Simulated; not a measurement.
One start relaxed at several levels (unnamed code in def2-TZVP; correlated levels with the program's default frozen cores; the program runs unrestricted): HN, multiplicity 3.

```xyz
2

N      0.5021     0.0106    -0.0207
H     -0.5021    -0.0106     0.0207
```
Charge 0, spin multiplicity 3.

CCSD(T) started from a stationary point reached with PBE0/def2-TZVP. Bonds are judged by distance (1.2 times the sum of covalent radii, 1.32 for bridging hydrogen, 1.5 where pieces are held stiffly; atoms across a flat four-ring of two O, N, S or halogen bridges, and doubly bridged s-block atoms, are not joined).

The multiplicity alone is fixed; the levels may sit in different spatial states.

| level | first stationary point | lowering from it (kcal/mol) | final structure | point group | N–H bonds (Å) | lowest mode (cm⁻¹) | rough cost (core-s, shared machine) |
|---|---|---|---|---|---|---|---|
| PBE | minimum | 0.0 | same bonds | C∞v | 1.052 | 3158 | 3 |
| r2SCAN | minimum | 0.0 | same bonds | C∞v | 1.043 | 3238 | 7 |
| B3LYP (VWN5) | minimum | 0.0 | same bonds | C∞v | 1.042 | 3239 | 4 |
| PBE0 | minimum | 0.0 | same bonds | C∞v | 1.040 | 3297 | 4 |
| CCSD(T) | minimum | 0.0 | same bonds | C∞v | 1.043 | 3232 | 10 (from a pre-relaxed start) |

No other multiplicity that converged ends lower.
PBE: At the end point <S²> = 2.00.
r2SCAN, B3LYP (VWN5), PBE0: At the end point <S²> = 2.01.
CCSD(T): At the end point <S²> of the reference = 2.02.
